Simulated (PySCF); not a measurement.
Lewis adducts of In(F)3. Isolated molecules, 0 K electronic values unless said otherwise. One relaxed conformer stands for each flexible species; it need not be the lowest. Strings in code marks are SMILES.

B3LYP has the VWN-RPA correlation part, as in Gaussian. 

A: adduct with CH3CN ([In(F)3(CH3CN)])
B: free base pyridine
C: adduct with N(CH3)3 ([In(F)3(N(CH3)3)])
D: adduct with NH3 ([In(F)3(NH3)])
E: adduct with CH3OH ([In(F)3(CH3OH)])
F: adduct with H2O ([In(F)3(H2O)])

Problem. Rank these by LUMO (lowest first), as PySCF with B3LYP-D3(BJ)/def2-TZVP // PBE0-D4/def2-SVP gives it.

Solution. F (-2.90 eV), E (-2.73 eV), D (-2.23 eV), C (-2.11 eV), A (-1.89 eV), B (-1.03 eV)
